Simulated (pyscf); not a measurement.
PySCF, gas phase, ωB97X-D3(BJ)/def2-SVP geometries. Correlated levels are frozen-core, on RHF or UHF. ΔMP2 is the change of the MP2 total energy from the triple- to the quadruple-zeta basis.

Task: Estimate by transition-state theory the rate constant of H₃Si–AsH₂ + SiH₂ [singlet] -> H₂Si=AsH + SiH₄ (singlet surface; As–Si, As–H broken, As–Si, H–Si formed) at 298 K, with CCSD(T)/def2-TZVPP + ΔMP2(QZVPP) energies (ideal gas, 1 atm, RRHO with modes under 100 cm⁻¹ raised to 100, one conformer, R ln 2 for chiral ones without a mode under 150 cm⁻¹; no tunnelling).

Result: The electronic barrier is 9.9 kcal/mol and the thermal terms add +11.9, so ΔG‡ = 21.7 kcal/mol. With k_BT/h = 6.21e+12 s⁻¹ and RT = 0.592 kcal/mol, and a volume of 4.06e-20 cm³ per molecule at 1 atm, k = 3.0e-23 cm³ molecule⁻¹ s⁻¹. Wigner's tunnelling factor for 464i cm⁻¹ would be 1.21. A shift of 1 kcal/mol in the barrier changes k by a factor 5.4. On the reactant side the descent ends in an adduct with a As–Si contact, 29.5 kcal/mol under the separated species and 35.6 kcal/mol under the saddle at ωB97X-D3(BJ)/def2-TZVP. What is counted as formed (As–Si) is already present as a longer contact in the reactant adduct; forming that adduct is a step of its own. At ωB97X-D3(BJ)/def2-TZVP the barrier from the zero used here is 6.1 kcal/mol. The same reactants have a lower exit, to H₃Si–SiH₂–AsH₂ (barrier +2.3 kcal/mol at ωB97M-D3(BJ)/def2-TZVP, against +10.8 kcal/mol here). One saddle was located; it need not be the lowest between these sides. The CCSD(T) − MP2 part came from the unnamed code, without density fitting, on the same reference. The frozen core leaves the outer d or s,p core shells of the metals and heavy elements correlated in the MP2 and CC values, and def2-TZVPP describes them poorly, which can shift differences by a few kcal/mol. Elements up to Kr have no core potential and no relativistic terms here.
